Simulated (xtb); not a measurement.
H$_{2}$S, triplet, at the geometry of the source list (a higher spin typed on purpose: for a closed-shell molecule this is an excited state); GFN1-xTB (xtb).

xtb was given this input:
```
$ xtb mol.xyz --gfn 1 --uhf 2 --opt --json

# file mol.xyz
3

S     -0.03610000     0.61230000    -0.00000000
H     -0.93710000    -0.36240000    -0.00000000
H      0.97320000    -0.24990000     0.00000000
```

It wrote (shortened):

```
   ID    Z sym.   atoms
    1   16 S      1
    2    1 H      2, 3

           -------------------------------------------------
          |                Calculation Setup                |
           -------------------------------------------------

           -------------------------------------------------
          |                 G F N 1 - x T B                 |
           -------------------------------------------------

          ...................................................
          :                      SETUP                      :
          :.................................................:
          :  # basis functions                  14          :
          :  # atomic orbitals                  13          :
          :  # shells                            7          :
          :  # electrons                         8          :
          :  # halogen bonds                     0          :
          :  max. iterations                   250          :
          :  Hamiltonian                  GFN1-xTB          :
          :  restarted?                      false          :
          :  GBSA solvation                  false          :
          :  PC potential                    false          :
          :  electronic temp.          300.0000000     K    :
          :  accuracy                    1.0000000          :
          :  -> integral cutoff          0.2500000E+02      :
          :  -> integral neglect         0.1000000E-07      :
          :  -> SCF convergence          0.1000000E-05 Eh   :
          :  -> wf. convergence          0.2000000E-04 e    :
          :  Broyden damping             0.4000000          :
          :  net charge                          0          :
          :  unpaired electrons                  2          :
          ...................................................

 iter      E             dE          RMSdq      gap      omega  full diag
   1     -4.5159164 -0.451592E+01  0.454E+00    0.07       0.0  T
   2     -4.5273353 -0.114188E-01  0.260E+00    0.53       1.0  T
   3     -4.5277467 -0.411468E-03  0.112E+00    0.35       1.0  T
   4     -4.5278046 -0.578888E-04  0.126E-01    0.37       1.0  T
   5     -4.5278451 -0.405158E-04  0.375E-03    0.40      15.4  T
   6     -4.5278451 -0.237535E-07  0.194E-03    0.40      29.8  T
   7     -4.5278452 -0.442754E-08  0.685E-04    0.40      84.2  T
   8     -4.5278452 -0.269766E-09  0.580E-06    0.40    9951.2  T
   9     -4.5278452 -0.461853E-13  0.324E-06    0.40   17836.0  T

   *** convergence criteria satisfied after 9 iterations ***

 transition dipole moment (au) for excitation:           4           5
     X       Y       Z
   0.0000   0.0000   0.0000  total (au/Debye):    0.000   0.000
 dE (eV)             :    7.205
 oscillator strength :  0.58974E-09

         :::::::::::::::::::::::::::::::::::::::::::::::::::::
         ::                     SUMMARY                     ::
         :::::::::::::::::::::::::::::::::::::::::::::::::::::
         :: total energy              -4.507349618384 Eh    ::
         :: gradient norm              0.101008330119 Eh/a0 ::
         :: HOMO-LUMO gap              0.400721364039 eV    ::
         ::.................................................::
         :: SCC energy                -4.527845151652 Eh    ::
         :: -> electrostatic           0.002880543355 Eh    ::
         :: repulsion energy           0.020791784721 Eh    ::
         :: dispersion energy         -0.000296251453 Eh    ::
         :: halogen bond corr.         0.000000000000 Eh    ::
         :: add. restraining           0.000000000000 Eh    ::
         :: total charge              -0.000000000000 e     ::
         :::::::::::::::::::::::::::::::::::::::::::::::::::::

      -----------------------------------------------------------
     |                   =====================                   |
     |                        A N C O P T                        |
[...]
 * total energy  :    -4.5073496 Eh     change       -0.1332268E-13 Eh
 * total energy  :    -4.5194533 Eh     change       -0.1210364E-01 Eh
 * total energy  :    -4.5243935 Eh     change       -0.4940243E-02 Eh
 * total energy  :    -4.5264547 Eh     change       -0.2061169E-02 Eh
 * total energy  :    -4.5266201 Eh     change       -0.1654094E-03 Eh
 * total energy  :    -4.5266228 Eh     change       -0.2733370E-05 Eh
   *** GEOMETRY OPTIMIZATION CONVERGED AFTER 6 ITERATIONS ***
[...]

 transition dipole moment (au) for excitation:           4           5
     X       Y       Z
   0.0000  -0.0000  -0.0003  total (au/Debye):    0.000   0.001
 dE (eV)             :    5.897
 oscillator strength :  0.13913E-07

         :::::::::::::::::::::::::::::::::::::::::::::::::::::
         ::                     SUMMARY                     ::
         :::::::::::::::::::::::::::::::::::::::::::::::::::::
         :: total energy              -4.526622814424 Eh    ::
         :: gradient norm              0.000553808755 Eh/a0 ::
         :: HOMO-LUMO gap              1.082137904799 eV    ::
         ::.................................................::
         :: SCC energy                -4.530129378864 Eh    ::
         :: -> electrostatic           0.000395596484 Eh    ::
         :: repulsion energy           0.003804760498 Eh    ::
         :: dispersion energy         -0.000298196059 Eh    ::
         :: halogen bond corr.         0.000000000000 Eh    ::
         :: add. restraining           0.000000000000 Eh    ::
         :: total charge               0.000000000000 e     ::
         :::::::::::::::::::::::::::::::::::::::::::::::::::::

           -------------------------------------------------
          |                Property Printout                |
           -------------------------------------------------

    * Orbital Energies and Occupations

         #    Occupation            Energy/Eh            Energy/eV
      -------------------------------------------------------------
         1        2.0000           -0.8708085             -23.6959
         2        2.0000           -0.5208167             -14.1721
         3        2.0000           -0.5061100             -13.7720
         4        1.0000           -0.4290103             -11.6740
         5        1.0000           -0.2123177              -5.7775 (HOMO)
         6                         -0.1725499              -4.6953 (LUMO)
         7                         -0.0669962              -1.8231
         8                         -0.0589753              -1.6048
         9                         -0.0456025              -1.2409
        10                         -0.0456025              -1.2409
        11                         -0.0456025              -1.2409
        12                          0.1144908               3.1155
        13                          0.1714881               4.6664
      -------------------------------------------------------------
                  HL-Gap            0.0397678 Eh            1.0821 eV
             Fermi-level           -0.3299970 Eh           -8.9797 eV

  Mulliken/CM5 charges         n(s)   n(p)   n(d)
     1S    -0.00054 -0.08164   1.965  3.720  0.316
     2H     0.00080  0.04139   0.999  0.000  0.000
     3H    -0.00026  0.04025   1.000  0.000  0.000

Wiberg/Mayer (AO) data.
largest (>0.10) Wiberg bond orders for each atom

 ---------------------------------------------------------------------------
     #   Z sym  total        # sym  WBO       # sym  WBO       # sym  WBO
 ---------------------------------------------------------------------------
     1  16 S    1.799 --     2 H    0.900     3 H    0.899
     2   1 H    0.962 --     1 S    0.900
     3   1 H    0.961 --     1 S    0.899
 ---------------------------------------------------------------------------

Topologies differ in total number of bonds
Writing topology from bond orders to xtbtopo.mol

 dipole moment from electron density (au)
     X       Y       Z
   0.0193  -0.3532   0.0000  total (Debye):    0.899

optimized geometry written to: xtbopt.xyz

           -------------------------------------------------
          | TOTAL ENERGY               -4.526622814424 Eh   |
          | GRADIENT NORM               0.000553808755 Eh/α |
          | HOMO-LUMO GAP               1.082137904799 eV   |
           -------------------------------------------------

normal termination of xtb
```
